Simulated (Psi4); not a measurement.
# HNC (hydrogen isocyanide) at HF/aug-cc-pVQZ (density fitting, sweep point 3)

What is the energy change on altering one bond length of HNC (hydrogen isocyanide) at HF/aug-cc-pVQZ (density fitting, sweep point 3)? 

The calculation is run with Psi4 1.11.

## 1. The system as given

HNC: 3 atoms, total charge 0, spin state singlet. As SMILES, `[C-]#[NH+]`. The shape is that of a GFN2-xTB optimisation.

Bond lengths: C1–N2 1.158 Å, N2–H3 0.998 Å. Angles: C1–N2–H3 180.0°.

## 2. The energy at HF/aug-cc-pVQZ (density fitting, sweep point 3)

The input, chn.in:

```
memory 1.6 GB

molecule geom {
  C     -1.17489942     1.66494320    -0.45517833
  N      0.05722091    -0.08021887     0.02224208
  H      1.11767852    -1.58472433     0.43293626
  units bohr
  symmetry c1
}

set {
  basis aug-cc-pVQZ
  reference rhf
  puream true
  scf_type df
}

energy("hf")
```

Run with:

```
$ psi4 -i chn.in -o chn.out -n 1
```

chn.out:

```text
[...]
  Running in c1 symmetry.
[...]
  Nuclear repulsion =   24.371096260615673
[...]
  Multiplicity = 1
[...]
  Nalpha       = 7
  Nbeta        = 7
[...]
    Number of basis functions: 206
[...]
   @DF-RHF iter   1:   -92.86734981322300   -8.66895e-01   1.40637e-03 DIIS/ADIIS
[...]
   @DF-RHF iter   6:   -92.89991444675258   -6.80202e-07   7.92319e-07 DIIS
[...]
    Orbital Energies [Eh]
    ---------------------
    Doubly Occupied:
       1A    -15.603101     2A    -11.291820     3A     -1.270629
       4A     -0.876747     5A     -0.524845     6A     -0.524845
       7A     -0.489800
[...]
  @DF-RHF Final Energy:   -92.89991444675258
   => Energetics <=
    Nuclear Repulsion Energy =             24.3710962606156727
    One-Electron Energy =                -173.3784317993002730
    Two-Electron Energy =                  56.1074210919320251
    Total Energy =                        -92.8999144467525753
[...]
 Multipole Moments:
 ------------------------------------------------------------------------------------
     Multipole            Electronic (a.u.)      Nuclear  (a.u.)        Total (a.u.)
 ------------------------------------------------------------------------------------
 L = 1.  Multiply by 2.5417464519 to convert [e a0] to [Debye]
 Dipole X            :         -0.1382440            0.8293210            0.6910770
 Dipole Y            :          0.1841316           -1.1051794           -0.9210477
 Dipole Z            :         -0.0000000            0.0000000            0.0000000
 Magnitude           :                                                    1.1514844
[...]
```

Run time: 4.2 s. Hardware: 1 thread of Intel Xeon Platinum 8488C (Sapphire Rapids), shared host; peak memory 0.35 GiB.

## 3. The distorted shape at the same level

The input, chn.in:

```
memory 1600 MB

molecule {
  0 1
  C     -1.42128947     2.01392837    -0.55064919
  N      0.05722091    -0.08021887     0.02224208
  H      1.11767852    -1.58472433     0.43293626
  units bohr
  symmetry c1
}

set globals {
  basis    aug-cc-pVQZ
  puream   true
  scf_type df
}

E, wfn = energy("hf", return_wfn=True)
```

Run with:

```
$ psi4 chn.in chn.out -n 1
```

chn.out:

```text
[...]
  Running in c1 symmetry.
[...]
  Nuclear repulsion =   21.030798272470076
[...]
  Multiplicity = 1
[...]
  Nalpha       = 7
  Nbeta        = 7
[...]
    Number of basis functions: 206
[...]
   @DF-RHF iter   1:   -92.76550397539302   -1.13452e+00   1.58608e-03 ADIIS/DIIS
[...]
   @DF-RHF iter   7:   -92.80991723256130   -6.42831e-08   1.58631e-07 DIIS
[...]
    Orbital Energies [Eh]
    ---------------------
    Doubly Occupied:
       1A    -15.624823     2A    -11.393283     3A     -1.173935
       4A     -0.846476     5A     -0.533088     6A     -0.459457
       7A     -0.459457
[...]
  @DF-RHF Final Energy:   -92.80991723256130
   => Energetics <=
    Nuclear Repulsion Energy =             21.0307982724700757
    One-Electron Energy =                -166.7003887103098236
    Two-Electron Energy =                  52.8596732052784546
    Total Energy =                        -92.8099172325613040
[...]
 Multipole Moments:
 ------------------------------------------------------------------------------------
     Multipole            Electronic (a.u.)      Nuclear  (a.u.)        Total (a.u.)
 ------------------------------------------------------------------------------------
 L = 1.  Multiply by 2.5417464519 to convert [e a0] to [Debye]
 Dipole X            :         -0.4812923            0.8870865            0.4057942
 Dipole Y            :          0.6406948           -1.1820749           -0.5413802
 Dipole Z            :         -0.0000000            0.0000000            0.0000000
 Magnitude           :                                                    0.6765807
[...]
```

It took 4.8 s on 1 thread of Intel Xeon Platinum 8488C (Sapphire Rapids), shared host; peak memory 0.35 GiB.

## 4. Outcome

At HF/aug-cc-pVQZ (density fitting, sweep point 3):

```
                                                         quantity         value
                                        first shape: total energy  -92.89991 Eh
                                       first shape: dipole moment        2.93 D
                                         first shape: HOMO energy     -13.33 eV
                                         first shape: LUMO energy       0.54 eV
                                       first shape: HOMO–LUMO gap      13.87 eV
                                    distorted shape: total energy  -92.80992 Eh
                                   distorted shape: dipole moment        1.72 D
                                     distorted shape: HOMO energy     -12.50 eV
                                     distorted shape: LUMO energy       0.65 eV
                                   distorted shape: HOMO–LUMO gap      13.15 eV
energy change with the C1–N2 bond stretched from 1.158 to 1.390 Å      2.449 eV
```

With the C1–N2 bond stretched from 1.158 to 1.390 Å the energy rises by 2.45 eV (236 kJ/mol). The first shape isn't relaxed at this level, so the change isn't measured from a minimum.
